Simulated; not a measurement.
System: bismuth atom, Bi (charge 0, quartet).

Parts of the frozen-core correlation energy in def2-SVP (unnamed code hartree). Frozen orbitals: 9; correlated occupied orbitals by spin: 4 and 1; virtual: 13 and 16. Open shells are spin-unrestricted. No spin-orbit coupling. Past Kr the def2 sets carry scalar-relativistic core potentials.

| term | value |
|---|---|
| reference (HF) | -213.59116 |
| MP2 opposite-spin | [?] |
| MP2 same-spin | -0.01110 |
| CCSD correlation | [?] |
| (T) | [?] |
| CCSDT minus CCSD(T) | -0.00010 |
| CCSDT(Q) minus CCSD(T) | -0.00013 |
| T1 diagnostic | 0.005 |
| largest doubles amplitude | 0.049 |
| <S^2> of the reference | 3.757 |

Q: Some entries are withheld; supply them.

A: 
- MP2 opposite-spin, value: -0.02639
- CCSD correlation, value: -0.04752
- (T), value: -0.00039
